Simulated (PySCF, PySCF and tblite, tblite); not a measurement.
# C4H10O: conformers and averaged spectra, part 2 of 4

PySCF and tblite. Atoms count from 0. Earlier steps stand in the parts before.

## 9. Single-point energy, conformer 1: CAM-B3LYP/def2-TZVP in chloroform

Job settings and geometry (Å):

```
{"job": {"xc": "CAM-B3LYP", "basis": "def2-TZVP", "solvent": "chloroform", "kind": "sp"}, "charge": 0, "multiplicity": 1}
C     -2.097866    -0.745394     0.373997
C     -0.682455    -0.225230     0.568102
C      0.046153    -0.029368    -0.754132
O      1.319542     0.538907    -0.635190
C      2.299994    -0.317637    -0.139426
H     -2.613351    -0.880007     1.336174
H     -2.102572    -1.719201    -0.142391
H     -2.702117    -0.049707    -0.231139
H     -0.116781    -0.924025     1.207785
H     -0.694227     0.741287     1.099393
H     -0.535820     0.656932    -1.391348
H      0.104047    -0.998814    -1.295211
H      3.267993     0.195377    -0.226428
H      2.353383    -1.262168    -0.716955
H      2.149664    -0.581002     0.924859
```

What it wrote:

```text
coarse grid: 11632 points
cycle   1  E = -233.5697210034  dE =  4.338e-01  |g| = 5.749e-01  |ddm| = 2.523e+00
cycle   2  E = -233.5491134649  dE =  2.061e-02  |g| = 7.010e-01  |ddm| = 1.033e+00
cycle   3  E = -233.6299905076  dE = -8.088e-02  |g| = 5.616e-02  |ddm| = 6.352e-01
cycle   4  E = -233.6304562109  dE = -4.657e-04  |g| = 2.547e-02  |ddm| = 4.465e-02
cycle   5  E = -233.6306048786  dE = -1.487e-04  |g| = 4.316e-03  |ddm| = 1.883e-02
cycle   6  E = -233.6306091819  dE = -4.303e-06  |g| = 4.613e-04  |ddm| = 3.731e-03
final grid: 109760 points
cycle   7  E = -233.6262280371  dE = -4.863e-05  |g| = 4.368e-03  |ddm| = 3.821e-02
cycle   8  E = -233.6262285791  dE = -5.420e-07  |g| = 4.204e-03  |ddm| = 5.933e-03
cycle   9  E = -233.6262321742  dE = -3.595e-06  |g| = 5.832e-04  |ddm| = 2.365e-03
cycle  10  E = -233.6262322191  dE = -4.492e-08  |g| = 2.624e-04  |ddm| = 5.653e-04
cycle  11  E = -233.6262322320  dE = -1.286e-08  |g| = 2.252e-05  |ddm| = 3.238e-04
cycle  12  E = -233.6262322321  dE = -1.405e-10  |g| = 8.270e-06  |ddm| = 4.490e-05
converged SCF energy = -233.6262322321
```

It took 11 s on 1 thread of Arm Neoverse V2, shared host; peak memory 0.95 GiB.

Key values: HOMO -8.74 eV, LUMO 2.18 eV; dipole 1.59 D.

## 10. Shieldings, conformer 2: wB97X-D/pcSseg-1 in chloroform

Job settings and geometry (Å):

```
{"job": {"xc": "wB97X-D", "basis": "pcSseg-1", "solvent": "chloroform", "kind": "nmr", "pop": false}, "charge": 0, "multiplicity": 1}
C     -2.025067    -0.535365     0.436058
C     -1.229203     0.270149    -0.578206
C      0.173729     0.596926    -0.111060
O      0.879647    -0.592529     0.091424
C      2.163831    -0.403592     0.588801
H     -1.506084    -1.476295     0.671778
H     -3.028919    -0.780707     0.056787
H     -2.149784     0.021256     1.379369
H     -1.743677     1.217594    -0.810579
H     -1.153838    -0.286408    -1.527934
H      0.133586     1.187140     0.830867
H      0.692747     1.231249    -0.860685
H      2.782742     0.225458    -0.082407
H      2.644160    -1.387671     0.681075
H      2.157662     0.077237     1.587681
```

What it wrote:

```text
coarse grid: 11632 points
cycle   1  E = -233.4537816562  dE =  4.969e-01  |g| = 5.557e-01  |ddm| = 3.062e+00
cycle   2  E = -233.4489650192  dE =  4.817e-03  |g| = 6.156e-01  |ddm| = 7.150e-01
cycle   3  E = -233.5112371598  dE = -6.227e-02  |g| = 3.839e-02  |ddm| = 3.776e-01
cycle   4  E = -233.5115022833  dE = -2.651e-04  |g| = 1.558e-02  |ddm| = 3.280e-02
cycle   5  E = -233.5115572911  dE = -5.501e-05  |g| = 3.609e-03  |ddm| = 1.383e-02
cycle   6  E = -233.5115606547  dE = -3.364e-06  |g| = 3.317e-04  |ddm| = 3.066e-03
final grid: 109760 points
cycle   7  E = -233.5557479027  dE = -1.646e-04  |g| = 4.383e-03  |ddm| = 3.583e-02
cycle   8  E = -233.5557514678  dE = -3.565e-06  |g| = 3.311e-03  |ddm| = 7.313e-03
cycle   9  E = -233.5557536613  dE = -2.193e-06  |g| = 6.141e-04  |ddm| = 2.160e-03
cycle  10  E = -233.5557537301  dE = -6.884e-08  |g| = 3.793e-04  |ddm| = 8.688e-04
cycle  11  E = -233.5557537581  dE = -2.796e-08  |g| = 3.658e-05  |ddm| = 3.521e-04
cycle  12  E = -233.5557537587  dE = -6.008e-10  |g| = 1.319e-05  |ddm| = 9.749e-05
converged SCF energy = -233.5557537587

GIAO shielding tensors (ppm)
atom      isotropic    diamagn.    paramagn.     s11        s22        s33       span
  0 C      171.777     246.787     -75.010    157.549    172.828    184.955     27.406
  1 C      158.903     247.107     -88.204    150.436    157.164    169.109     18.673
  2 C      110.488     247.106    -136.617     82.906     96.082    152.477     69.571
  3 O      320.139     399.844     -79.705    295.196    315.362    349.858     54.662
  4 C      125.340     242.738    -117.398     94.913     98.350    182.757     87.844
  5 H       30.080      30.454      -0.374     25.098     30.041     35.100     10.002
  6 H       30.388      27.851       2.538     25.960     27.709     37.495     11.535
  7 H       30.721      29.595       1.126     26.913     28.391     36.857      9.944
  8 H       30.137      29.968       0.169     25.443     28.493     36.475     11.032
  9 H       29.846      30.865      -1.019     25.684     28.515     35.340      9.655
 10 H       28.459      32.165      -3.706     24.950     28.002     32.426      7.477
 11 H       28.033      31.475      -3.442     24.237     27.551     32.311      8.073
 12 H       28.197      28.564      -0.368     24.499     25.711     34.381      9.882
 13 H       27.666      28.122      -0.456     23.713     25.176     34.109     10.397
 14 H       28.217      28.945      -0.728     24.341     26.036     34.275      9.934
```

Run time: 12 s. Hardware: 1 thread of Arm Neoverse V2, shared host; peak memory 0.81 GiB.

In short: HOMO -9.25 eV, LUMO 3.50 eV; dipole 1.48 D.

## 11. Single-point energy, conformer 2: CAM-B3LYP/def2-TZVP in chloroform

The job, as its differences from that of step 10:

```diff
@@ -1,2 +1,2 @@
-{"job": {"xc": "wB97X-D", "basis": "pcSseg-1", "solvent": "chloroform", "kind": "nmr", "pop": false}, "charge": 0, "multiplicity": 1}
+{"job": {"xc": "CAM-B3LYP", "basis": "def2-TZVP", "solvent": "chloroform", "kind": "sp"}, "charge": 0, "multiplicity": 1}
 C     -2.025067    -0.535365     0.436058
```

What it wrote:

```text
coarse grid: 11632 points
cycle   1  E = -233.5695146668  dE =  4.467e-01  |g| = 5.840e-01  |ddm| = 2.502e+00
cycle   2  E = -233.5431447489  dE =  2.637e-02  |g| = 7.292e-01  |ddm| = 9.252e-01
cycle   3  E = -233.6323449912  dE = -8.920e-02  |g| = 5.234e-02  |ddm| = 5.569e-01
cycle   4  E = -233.6327405359  dE = -3.955e-04  |g| = 2.433e-02  |ddm| = 4.217e-02
cycle   5  E = -233.6328733161  dE = -1.328e-04  |g| = 4.323e-03  |ddm| = 1.756e-02
cycle   6  E = -233.6328776319  dE = -4.316e-06  |g| = 4.933e-04  |ddm| = 3.451e-03
final grid: 109760 points
cycle   7  E = -233.6282603391  dE = -4.614e-05  |g| = 4.326e-03  |ddm| = 3.429e-02
cycle   8  E = -233.6282610297  dE = -6.906e-07  |g| = 4.057e-03  |ddm| = 5.353e-03
cycle   9  E = -233.6282643853  dE = -3.356e-06  |g| = 5.172e-04  |ddm| = 2.234e-03
cycle  10  E = -233.6282644172  dE = -3.190e-08  |g| = 2.624e-04  |ddm| = 4.948e-04
cycle  11  E = -233.6282644300  dE = -1.281e-08  |g| = 2.404e-05  |ddm| = 2.402e-04
cycle  12  E = -233.6282644301  dE = -1.371e-10  |g| = 8.933e-06  |ddm| = 3.141e-05
converged SCF energy = -233.6282644301
```

Run time: 11 s. Hardware: 1 thread of Arm Neoverse V2, shared host; peak memory 0.94 GiB.

In short: HOMO -8.80 eV, LUMO 2.16 eV; dipole 1.38 D.

## 12. Shieldings, conformer 3: wB97X-D/pcSseg-1 in chloroform

Job settings and geometry (Å):

```
{"job": {"xc": "wB97X-D", "basis": "pcSseg-1", "solvent": "chloroform", "kind": "nmr", "pop": false}, "charge": 0, "multiplicity": 1}
C     -1.828096     0.225730     0.126197
C     -0.710397    -0.028627     1.124150
C      0.362273    -0.966941     0.585631
O      0.930130    -0.553473    -0.627736
C      1.784595     0.541870    -0.525283
H     -1.426905     0.642885    -0.809531
H     -2.575562     0.928616     0.523570
H     -2.349986    -0.709904    -0.132660
H     -1.111063    -0.473696     2.051081
H     -0.252033     0.927883     1.430376
H     -0.082493    -1.955661     0.384386
H      1.154081    -1.112723     1.350126
H      2.586872     0.370650     0.221157
H      1.260790     1.477443    -0.248891
H      2.253381     0.693938    -1.508039
```

What it wrote:

```text
coarse grid: 11632 points
cycle   1  E = -233.4537228884  dE =  4.845e-01  |g| = 5.539e-01  |ddm| = 3.062e+00
cycle   2  E = -233.4497940284  dE =  3.929e-03  |g| = 6.098e-01  |ddm| = 7.093e-01
cycle   3  E = -233.5106775397  dE = -6.088e-02  |g| = 4.038e-02  |ddm| = 3.789e-01
cycle   4  E = -233.5109713411  dE = -2.938e-04  |g| = 1.603e-02  |ddm| = 3.399e-02
cycle   5  E = -233.5110310138  dE = -5.967e-05  |g| = 3.743e-03  |ddm| = 1.450e-02
cycle   6  E = -233.5110346359  dE = -3.622e-06  |g| = 3.361e-04  |ddm| = 3.388e-03
final grid: 109760 points
cycle   7  E = -233.5543644293  dE = -1.555e-04  |g| = 4.165e-03  |ddm| = 3.594e-02
cycle   8  E = -233.5543671710  dE = -2.742e-06  |g| = 3.529e-03  |ddm| = 7.322e-03
cycle   9  E = -233.5543694338  dE = -2.263e-06  |g| = 6.368e-04  |ddm| = 2.251e-03
cycle  10  E = -233.5543695110  dE = -7.720e-08  |g| = 3.296e-04  |ddm| = 9.204e-04
cycle  11  E = -233.5543695345  dE = -2.344e-08  |g| = 3.297e-05  |ddm| = 3.417e-04
cycle  12  E = -233.5543695350  dE = -5.165e-10  |g| = 1.025e-05  |ddm| = 9.727e-05
converged SCF energy = -233.5543695350

GIAO shielding tensors (ppm)
atom      isotropic    diamagn.    paramagn.     s11        s22        s33       span
  0 C      173.522     247.285     -73.763    160.007    175.093    185.466     25.458
  1 C      163.884     249.056     -85.172    148.384    166.557    176.711     28.327
  2 C      111.980     244.146    -132.165     83.951     98.340    153.650     69.699
  3 O      334.881     397.835     -62.954    312.891    328.502    363.249     50.358
  4 C      129.047     244.746    -115.698     92.806    112.493    181.842     89.036
  5 H       30.168      31.048      -0.881     25.130     30.181     35.193     10.063
  6 H       30.430      28.627       1.803     25.976     27.742     37.571     11.596
  7 H       30.712      29.627       1.086     26.774     28.074     37.289     10.515
  8 H       30.495      30.170       0.325     25.656     28.761     37.068     11.412
  9 H       29.523      31.797      -2.274     25.584     28.910     34.075      8.491
 10 H       27.839      30.219      -2.380     23.029     27.399     33.090     10.061
 11 H       28.127      30.320      -2.193     23.373     28.184     32.825      9.452
 12 H       28.633      28.959      -0.326     24.957     26.120     34.821      9.864
 13 H       27.969      30.679      -2.710     23.496     26.796     33.615     10.119
 14 H       27.824      28.525      -0.701     23.971     25.275     34.225     10.254
```

Run time: 12 s. Hardware: 1 thread of Arm Neoverse V2, shared host; peak memory 0.79 GiB.

In short: HOMO -9.22 eV, LUMO 3.39 eV; dipole 1.63 D.

## 13. Single-point energy, conformer 3: CAM-B3LYP/def2-TZVP in chloroform

The job, as its differences from that of step 12:

```diff
@@ -1,2 +1,2 @@
-{"job": {"xc": "wB97X-D", "basis": "pcSseg-1", "solvent": "chloroform", "kind": "nmr", "pop": false}, "charge": 0, "multiplicity": 1}
+{"job": {"xc": "CAM-B3LYP", "basis": "def2-TZVP", "solvent": "chloroform", "kind": "sp"}, "charge": 0, "multiplicity": 1}
 C     -1.828096     0.225730     0.126197
```

What it wrote:

```text
coarse grid: 11632 points
cycle   1  E = -233.5679134437  dE =  4.352e-01  |g| = 5.820e-01  |ddm| = 2.524e+00
cycle   2  E = -233.5440966569  dE =  2.382e-02  |g| = 7.183e-01  |ddm| = 8.938e-01
cycle   3  E = -233.6300820221  dE = -8.599e-02  |g| = 5.464e-02  |ddm| = 5.398e-01
cycle   4  E = -233.6305205414  dE = -4.385e-04  |g| = 2.450e-02  |ddm| = 4.217e-02
cycle   5  E = -233.6306558210  dE = -1.353e-04  |g| = 4.729e-03  |ddm| = 1.808e-02
cycle   6  E = -233.6306609724  dE = -5.151e-06  |g| = 4.331e-04  |ddm| = 4.083e-03
final grid: 109760 points
cycle   7  E = -233.6261931933  dE = -4.649e-05  |g| = 4.370e-03  |ddm| = 3.797e-02
cycle   8  E = -233.6261938395  dE = -6.462e-07  |g| = 4.146e-03  |ddm| = 6.186e-03
cycle   9  E = -233.6261974554  dE = -3.616e-06  |g| = 4.904e-04  |ddm| = 2.336e-03
cycle  10  E = -233.6261974826  dE = -2.722e-08  |g| = 2.741e-04  |ddm| = 4.729e-04
cycle  11  E = -233.6261974960  dE = -1.335e-08  |g| = 2.596e-05  |ddm| = 2.723e-04
cycle  12  E = -233.6261974961  dE = -1.615e-10  |g| = 7.875e-06  |ddm| = 3.836e-05
converged SCF energy = -233.6261974961
```

It took 11 s on 1 thread of Arm Neoverse V2, shared host; peak memory 0.94 GiB.

This run: HOMO -8.76 eV, LUMO 2.11 eV; dipole 1.59 D.

## 14. Shieldings, conformer 4: wB97X-D/pcSseg-1 in chloroform

Job settings and geometry (Å):

```
{"job": {"xc": "wB97X-D", "basis": "pcSseg-1", "solvent": "chloroform", "kind": "nmr", "pop": false}, "charge": 0, "multiplicity": 1}
C     -2.290611     0.142018     0.345698
C     -1.111094    -0.069170    -0.588006
C      0.201789    -0.220091     0.149125
O      1.235211    -0.392310    -0.774302
C      2.483169    -0.557975    -0.184244
H     -3.232048     0.239758    -0.214834
H     -2.169219     1.056066     0.949532
H     -2.408680    -0.701863     1.044991
H     -1.016065     0.775914    -1.289937
H     -1.263567    -0.968063    -1.208218
H      0.150823    -1.086418     0.845142
H      0.389363     0.675461     0.782039
H      2.771578     0.314653     0.437386
H      3.226390    -0.674120    -0.985954
H      2.522677    -1.457974     0.463952
```

What it wrote:

```text
coarse grid: 11632 points
cycle   1  E = -233.4556666533  dE =  4.947e-01  |g| = 5.506e-01  |ddm| = 3.062e+00
cycle   2  E = -233.4525550655  dE =  3.112e-03  |g| = 6.033e-01  |ddm| = 7.182e-01
cycle   3  E = -233.5118445326  dE = -5.929e-02  |g| = 3.896e-02  |ddm| = 3.736e-01
cycle   4  E = -233.5121179035  dE = -2.734e-04  |g| = 1.595e-02  |ddm| = 3.274e-02
cycle   5  E = -233.5121765499  dE = -5.865e-05  |g| = 3.518e-03  |ddm| = 1.404e-02
cycle   6  E = -233.5121797509  dE = -3.201e-06  |g| = 3.155e-04  |ddm| = 2.919e-03
final grid: 109760 points
cycle   7  E = -233.5553594250  dE = -1.497e-04  |g| = 3.762e-03  |ddm| = 3.524e-02
cycle   8  E = -233.5553619811  dE = -2.556e-06  |g| = 3.064e-03  |ddm| = 6.898e-03
cycle   9  E = -233.5553636795  dE = -1.698e-06  |g| = 6.470e-04  |ddm| = 2.156e-03
cycle  10  E = -233.5553637637  dE = -8.419e-08  |g| = 2.792e-04  |ddm| = 9.293e-04
cycle  11  E = -233.5553637811  dE = -1.744e-08  |g| = 3.235e-05  |ddm| = 2.851e-04
cycle  12  E = -233.5553637816  dE = -4.998e-10  |g| = 1.047e-05  |ddm| = 9.768e-05
converged SCF energy = -233.5553637816

GIAO shielding tensors (ppm)
atom      isotropic    diamagn.    paramagn.     s11        s22        s33       span
  0 C      173.699     246.020     -72.321    166.605    167.751    186.740     20.135
  1 C      158.766     246.999     -88.234    143.935    161.254    171.109     27.174
  2 C      108.356     247.962    -139.605     72.901     90.891    161.278     88.377
  3 O      317.160     398.324     -81.164    290.515    321.761    339.204     48.689
  4 C      125.208     242.953    -117.745     95.366     97.738    182.521     87.155
  5 H       30.228      27.348       2.879     25.862     27.525     37.295     11.433
  6 H       30.578      29.431       1.147     26.359     28.627     36.749     10.391
  7 H       30.588      29.125       1.464     26.361     28.659     36.745     10.385
  8 H       29.939      31.289      -1.350     25.539     29.510     34.768      9.229
  9 H       29.930      30.952      -1.023     25.533     29.469     34.786      9.252
 10 H       28.341      32.601      -4.260     24.861     28.745     31.417      6.556
 11 H       28.333      32.874      -4.541     24.815     28.731     31.453      6.639
 12 H       28.174      28.924      -0.750     24.587     25.803     34.132      9.545
 13 H       27.683      27.601       0.081     23.750     25.207     34.091     10.340
 14 H       28.155      28.620      -0.465     24.530     25.815     34.119      9.589
```

Run time: 11 s. Hardware: 1 thread of Arm Neoverse V2, shared host; peak memory 0.81 GiB.

Key values: HOMO -9.26 eV, LUMO 3.52 eV; dipole 1.46 D.

## 15. Single-point energy, conformer 4: CAM-B3LYP/def2-TZVP in chloroform

The job, as its differences from that of step 14:

```diff
@@ -1,2 +1,2 @@
-{"job": {"xc": "wB97X-D", "basis": "pcSseg-1", "solvent": "chloroform", "kind": "nmr", "pop": false}, "charge": 0, "multiplicity": 1}
+{"job": {"xc": "CAM-B3LYP", "basis": "def2-TZVP", "solvent": "chloroform", "kind": "sp"}, "charge": 0, "multiplicity": 1}
 C     -2.290611     0.142018     0.345698
```

What it wrote:

```text
coarse grid: 11632 points
cycle   1  E = -233.5720996466  dE =  4.441e-01  |g| = 5.766e-01  |ddm| = 2.506e+00
cycle   2  E = -233.5492377237  dE =  2.286e-02  |g| = 7.111e-01  |ddm| = 1.108e+00
cycle   3  E = -233.6329604051  dE = -8.372e-02  |g| = 5.400e-02  |ddm| = 6.716e-01
cycle   4  E = -233.6333870592  dE = -4.267e-04  |g| = 2.490e-02  |ddm| = 4.414e-02
cycle   5  E = -233.6335283582  dE = -1.413e-04  |g| = 4.195e-03  |ddm| = 1.759e-02
cycle   6  E = -233.6335324104  dE = -4.052e-06  |g| = 5.163e-04  |ddm| = 3.451e-03
final grid: 109760 points
cycle   7  E = -233.6283634703  dE = -4.616e-05  |g| = 4.081e-03  |ddm| = 3.341e-02
cycle   8  E = -233.6283641566  dE = -6.864e-07  |g| = 3.763e-03  |ddm| = 5.089e-03
cycle   9  E = -233.6283671021  dE = -2.946e-06  |g| = 5.174e-04  |ddm| = 2.142e-03
cycle  10  E = -233.6283671350  dE = -3.283e-08  |g| = 2.598e-04  |ddm| = 5.642e-04
cycle  11  E = -233.6283671472  dE = -1.225e-08  |g| = 2.016e-05  |ddm| = 2.683e-04
cycle  12  E = -233.6283671473  dE = -1.025e-10  |g| = 8.353e-06  |ddm| = 3.052e-05
converged SCF energy = -233.6283671473
```

Wall time 11 s (1 thread of Arm Neoverse V2, shared host); peak memory 0.95 GiB.

Key values: HOMO -8.82 eV, LUMO 2.15 eV; dipole 1.34 D.

(Part 2 of 4 ends here.)
